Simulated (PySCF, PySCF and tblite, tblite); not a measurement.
# C₆H₁₀: telling isomers apart by computed NMR, part 4 of 4

PySCF and tblite. Atoms count from 0. Earlier steps stand in the parts before.

## 23. Shieldings, isomer B, conformer 1: CAM-B3LYP/pcSseg-1 in cyclohexane

Job settings and geometry (Å):

```
{"job": {"xc": "CAM-B3LYP", "basis": "pcSseg-1", "solvent": "cyclohexane", "kind": "nmr", "pop": false}, "charge": 0, "multiplicity": 1}
C      2.963532     0.001731     0.764495
C      1.634178    -0.029926     0.167705
C      0.544318    -0.058799    -0.337419
C     -0.799871    -0.086581    -0.917514
C     -1.629223    -1.208171    -0.277247
C     -1.484213     1.274697    -0.732205
H      3.051645    -0.768153     1.534026
H      3.727756    -0.176324     0.004876
H      3.149407     0.974942     1.223812
H     -0.710173    -0.289183    -1.994710
H     -1.744991    -1.032984     0.792762
H     -2.617927    -1.249780    -0.734934
H     -1.135481    -2.169022    -0.421852
H     -2.470923     1.263164    -1.195896
H     -1.597442     1.502943     0.328027
H     -0.888191     2.060389    -1.196291
```

Standard output:

```text
coarse grid: 12720 points
cycle   1  E = -234.3499774099  dE =  6.799e-01  |g| = 3.395e-01  |ddm| = 3.876e+00
cycle   2  E = -234.3688953872  dE = -1.892e-02  |g| = 2.315e-01  |ddm| = 7.326e-01
cycle   3  E = -234.3819871565  dE = -1.309e-02  |g| = 3.313e-02  |ddm| = 2.257e-01
cycle   4  E = -234.3821194238  dE = -1.323e-04  |g| = 2.589e-02  |ddm| = 4.465e-02
cycle   5  E = -234.3822706219  dE = -1.512e-04  |g| = 5.334e-03  |ddm| = 2.072e-02
cycle   6  E = -234.3822769626  dE = -6.341e-06  |g| = 1.165e-03  |ddm| = 4.841e-03
final grid: 120968 points
cycle   7  E = -234.4353486690  dE = -2.704e-05  |g| = 4.019e-03  |ddm| = 2.355e-02
cycle   8  E = -234.4353496598  dE = -9.908e-07  |g| = 3.546e-03  |ddm| = 5.859e-03
cycle   9  E = -234.4353526281  dE = -2.968e-06  |g| = 3.644e-04  |ddm| = 2.482e-03
cycle  10  E = -234.4353526462  dE = -1.809e-08  |g| = 2.412e-04  |ddm| = 4.734e-04
cycle  11  E = -234.4353526595  dE = -1.333e-08  |g| = 4.935e-05  |ddm| = 1.999e-04
cycle  12  E = -234.4353526601  dE = -6.301e-10  |g| = 5.867e-06  |ddm| = 5.492e-05
converged SCF energy = -234.4353526601

GIAO shielding tensors (ppm)
atom      isotropic    diamagn.    paramagn.     s11        s22        s33       span
  0 C      181.142     252.226     -71.084    174.129    174.433    194.863     20.733
  1 C      100.952     269.126    -168.174     18.636     22.254    261.967    243.332
  2 C       91.921     267.089    -175.168     -6.850      1.273    281.339    288.189
  3 C      160.651     246.456     -85.805    154.433    160.256    167.264     12.832
  4 C      158.530     246.596     -88.067    142.203    149.425    183.961     41.759
  5 C      158.530     246.489     -87.959    142.194    149.432    183.963     41.769
  6 H       29.771      29.454       0.316     24.539     28.210     36.563     12.024
  7 H       29.770      27.514       2.256     24.585     27.953     36.772     12.188
  8 H       29.770      29.321       0.449     24.539     28.210     36.562     12.023
  9 H       29.254      30.572      -1.318     25.637     27.343     34.782      9.145
 10 H       30.597      31.101      -0.504     27.774     28.968     35.048      7.274
 11 H       30.649      29.711       0.937     26.458     28.223     37.264     10.806
 12 H       30.241      30.370      -0.130     26.114     28.333     36.275     10.162
 13 H       30.648      29.631       1.018     26.458     28.222     37.264     10.806
 14 H       30.597      31.023      -0.426     27.775     28.968     35.048      7.273
 15 H       30.240      30.244      -0.003     26.113     28.334     36.275     10.162
```

Wall time 17 s (1 thread of Arm Neoverse V2, shared host).

This run: HOMO -8.53 eV, LUMO 2.26 eV; dipole 0.13 D.

## 24. The ensemble, isomer B: properties at CAM-B3LYP/pcSseg-1 in cyclohexane

Job settings and geometry (Å):

```
{"job": {"study": "conf", "smiles": "CC#CC(C)C", "search": {"seed": 8429, "n_embed": 60, "ff_keep": 14, "window": 2.5, "nmax": 6, "temps": [250, 298.15, 350], "t_ref": 298.15, "order": 0.002}, "level": {"nmr": {"xc": "CAM-B3LYP", "basis": "pcSseg-1", "solvent": "cyclohexane"}, "alter": {"geometry": "GFN1-xTB"}, "change": "CAM-B3LYP/pcSseg-1; solvent cyclohexane; GFN1-xTB geometries"}, "kind": "conf"}, "charge": 0, "multiplicity": 1}
C      2.963532     0.001731     0.764495
C      1.634178    -0.029926     0.167705
C      0.544318    -0.058799    -0.337419
C     -0.799871    -0.086581    -0.917514
C     -1.629223    -1.208171    -0.277247
C     -1.484213     1.274697    -0.732205
H      3.051645    -0.768153     1.534026
H      3.727756    -0.176324     0.004876
H      3.149407     0.974942     1.223812
H     -0.710173    -0.289183    -1.994710
H     -1.744991    -1.032984     0.792762
H     -2.617927    -1.249780    -0.734934
H     -1.135481    -2.169022    -0.421852
H     -2.470923     1.263164    -1.195896
H     -1.597442     1.502943     0.328027
H     -0.888191     2.060389    -1.196291
```

Standard output:

```text
conformer  sym    E(xTB)   E(DFT)   G(298.15 K)  weight  dipole/D
    1     Cs      0.000    0.000    0.000   1.0000    0.126

mean shielding (ppm) by class
class atoms           250 K   298.15 K      350 K
  0 C  0            181.142    181.142    181.142
  1 C  1            100.952    100.952    100.952
  2 C  2             91.921     91.921     91.921
  3 C  3            160.651    160.651    160.651
  4 C  4,5           158.53     158.53     158.53
  5 H  6,7,8          29.77      29.77      29.77
  6 H  9             29.254     29.254     29.254
  7 H  10,11,12      30.495     30.495     30.495
```

Wall time 17 s (1 thread of Arm Neoverse V2, shared host). This counts the runs that the step sums up.

Against the first level, at 298 K (shieldings, ppm; largest changes first):

```csv
atoms,PBE0/pcSseg-1 in chloroform,CAM-B3LYP/pcSseg-1 in cyclohexane,change
C3,163.9,160.7,-3.3
C2,95.1,91.9,-3.2
"C4, C5",161.6,158.5,-3.1
C1,104.0,101.0,-3.0
C0,183.1,181.1,-2.0
H9,29.12,29.25,+0.13
"H6, H7, H8",29.66,29.77,+0.11
"H10, H11, H12 and 3 more",30.51,30.50,-0.02
```

Weights: from r2SCAN/def2-TZVP in chloroform energies 1: 100 %; from CAM-B3LYP/pcSseg-1 in cyclohexane energies 1: 100 % (with a dispersion term where the level has one and the same thermal terms, so they don't follow from the SCF energies alone). Times: 38 s and 17 s.

## 25. Assigning the signals

Job settings and geometry (Å):

```
{"job": {"study": "set", "relation": "constitutional isomers", "members": [{"smiles": "[CH:1]#[C:2][C:3]([CH3:4])([CH3:5])[CH3:6]"}, {"smiles": "[CH3:1][C:2]#[C:3][CH:4]([CH3:5])[CH3:6]"}, {"smiles": "[CH:1]#[C:2][C@H:3]([CH3:4])[CH2:5][CH3:6]"}, {"smiles": "[CH3:1][CH:2]=[C:3]=[C:4]([CH3:5])[CH3:6]"}], "charge": 0, "search": {"seed": 8429, "n_embed": 60, "ff_keep": 14, "window": 2.5, "nmax": 6, "temps": [250, 298.15, 350], "t_ref": 298.15, "order": 0.002}, "level": {"nmr": {"xc": "PBE0", "basis": "pcSseg-1", "solvent": "chloroform"}, "sp": {"xc": "r2SCAN", "basis": "def2-TZVP", "solvent": "chloroform"}}, "dp4": {"C": [2.0, 10], "H": [0.2, 10]}, "second_levels": [{"nmr": {"xc": "CAM-B3LYP", "basis": "pcSseg-1", "solvent": "cyclohexane"}, "wide": true, "alter": {"geometry": "GFN1-xTB"}, "change": "CAM-B3LYP/pcSseg-1; solvent cyclohexane; GFN1-xTB geometries"}], "kind": "set"}, "charge": 0, "multiplicity": 1}
C      2.536628     0.226257    -0.552835
C      1.372289     0.122478    -0.297972
C     -0.046485    -0.003569     0.009883
C     -0.772676     1.256199    -0.476150
C     -0.214280    -0.155504     1.526202
C     -0.601281    -1.240083    -0.706849
H      3.557756     0.316832    -0.775985
H     -0.643339     1.379775    -1.549371
H     -1.836519     1.182062    -0.259341
H     -0.376344     2.139464     0.020419
H      0.311509    -1.039634     1.880664
H     -1.268581    -0.252467     1.777852
H      0.189115     0.712868     2.042914
H     -1.661973    -1.352645    -0.491351
H     -0.472158    -1.146282    -1.783062
H     -0.081260    -2.136808    -0.376427
```

Standard output:

```text
isomer  G rel   conformers  SMILES
A     8.573      1   C#CC(C)(C)C
B     3.011      1   CC#CC(C)C
C     9.229      3   C#C[C@H](C)CC
D     0.000      1   CC=C=C(C)C

signals of isomer B at the second level: probabilities [0.0, 1.0, 0.0, 0.0]
```

The 4 candidates (constitutional isomers), with energies and dipoles from their ensembles above, at 298 K; shieldings at PBE0/pcSseg-1 in chloroform:

```csv
isomer,SMILES,conformers,ΔE,ΔG,μ rms (D)
A,C#CC(C)(C)C,1,6.75,8.57,1.05
B,CC#CC(C)C,1,2.57,3.01,0.10
C,C#C[C@H](C)CC,3,8.12,9.23,1.10
D,CC=C=C(C)C,1,0.00,0.00,0.40
```

Energies in kcal/mol.

The signals of isomer B, computed at a second level (CAM-B3LYP/pcSseg-1 in cyclohexane on GFN1-xTB geometries), stand in for a spectrum. The test takes 6 C values, 10 H values (hydrogens on carbon alone). Each candidate's shieldings are matched to them as sorted lists by a straight-line fit, or by a shift alone where signals are few or close (slope 1; a small slope inflates the errors), and the errors are weighed by Student-t tails (C: width 2.0 ppm, H: width 0.2 ppm).

| candidate | C slope | C mean error | C largest | H slope | H mean error | H largest | P(C) | P(H) | P(all) |
| --- | --- | --- | --- | --- | --- | --- | --- | --- | --- |
| A | 0.79 | 8.1 | 13.0 | 0.21 | 0.36 | 1.05 | 0.0 | 0.0 | 0.0 |
| B | 0.99 | 0.3 | 0.7 | 1.14 | 0.01 | 0.03 | 100.0 | 100.0 | 100.0 |
| C | 0.88 | 5.0 | 7.3 | 0.75 | 0.15 | 0.35 | 0.0 | 0.0 | 0.0 |
| D | 1.78 | 18.1 | 27.8 | 1.63 | 0.36 | 1.04 | 0.0 | 0.0 | 0.0 |

Errors in ppm, probabilities in per cent.

## 26. Summary of results

The summary covers parts 1 to 4.

```
                                                               quantity                                                  value
                                                   conformers, isomer A  1; the first in weight is no. 1 (C3v), 100 % at 298 K
                                      root-mean-square dipole, isomer A                                                 1.05 D
            averaged ¹³C shifts, isomer A (PBE0/pcSseg-1 in chloroform)                            100.4, 74.4, 33.0, 28.1 ppm
             averaged ¹H shifts, isomer A (PBE0/pcSseg-1 in chloroform)                                         1.78, 1.33 ppm
                                                   conformers, isomer B   1; the first in weight is no. 1 (Cs), 100 % at 298 K
                                      root-mean-square dipole, isomer B                                                 0.10 D
            averaged ¹³C shifts, isomer B (PBE0/pcSseg-1 in chloroform)                        92.5, 83.6, 26.0, 23.7, 4.5 ppm
             averaged ¹H shifts, isomer B (PBE0/pcSseg-1 in chloroform)                                   2.57, 2.04, 1.19 ppm
                                                   conformers, isomer C    3; the first in weight is no. 1 (C1), 62 % at 298 K
                                      root-mean-square dipole, isomer C                                                 1.10 D
            averaged ¹³C shifts, isomer C (PBE0/pcSseg-1 in chloroform)                 96.5, 75.8, 34.7, 30.1, 23.6, 14.6 ppm
             averaged ¹H shifts, isomer C (PBE0/pcSseg-1 in chloroform)                 2.37, 1.74, 1.51, 1.47, 1.27, 1.14 ppm
                                                   conformers, isomer D   1; the first in weight is no. 1 (Cs), 100 % at 298 K
                                      root-mean-square dipole, isomer D                                                 0.40 D
            averaged ¹³C shifts, isomer D (PBE0/pcSseg-1 in chloroform)                     213.4, 102.4, 90.4, 23.9, 19.3 ppm
             averaged ¹H shifts, isomer D (PBE0/pcSseg-1 in chloroform)                                   5.32, 1.82, 1.80 ppm
                                                  lowest in free energy                                               isomer D
signals of B (CAM-B3LYP/pcSseg-1 in cyclohexane on GFN1-xTB geometries)                                      best fit B, 100 %
```

The search found one conformer for isomer A in the window, so the averages are its own values. The search found one conformer for isomer B in the window, so the averages are its own values. At 298 K conformer 1 holds 62 % of the ensemble for isomer C (67 % at 250 K, 59 % at 350 K). Among conformers of isomer C over 5 %, H7 differs by 0.64 ppm, while the average moves by 0.03 ppm from 250 to 350 K. The search found one conformer for isomer D in the window, so the averages are its own values. Going from PBE0/pcSseg-1 in chloroform to CAM-B3LYP/pcSseg-1 in cyclohexane moves C3 of isomer B most, by 3.3 ppm of raw shielding (the geometries differ too). The test names the right isomer, B, with 100 %. The stand-in spectrum is computed, so it shares conformers and some errors with the candidates; a measured one would test harder.
